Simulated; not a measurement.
We consider tetradymite Bi2Se3, described by r²SCAN (PAW).

Rigid layers of the crystal as relaxed at this level are moved apart or together:

```csv
run,layer repeat (Å),energy against free layers (meV/Å²),gap on the mesh (eV)
1,9.2467,4.92,0.329
2,9.3967,0.85,0.392
3,9.5467,-1.82,0.479
4,9.7467,-3.84,0.611
5,10.047,-4.77,0.812
6,10.547,-3.85,1.031
7,11.547,-1.24,1.128
8,13.547,-0.04,1.182
```

The lowest energy of these points lies at a layer repeat of 10.05 Å.

Spin–orbit coupling is not included.

Note: the cell comes from a level without a dispersion term, which matters for the spacing of layers, chains or molecules.

The program is a first-principles code.
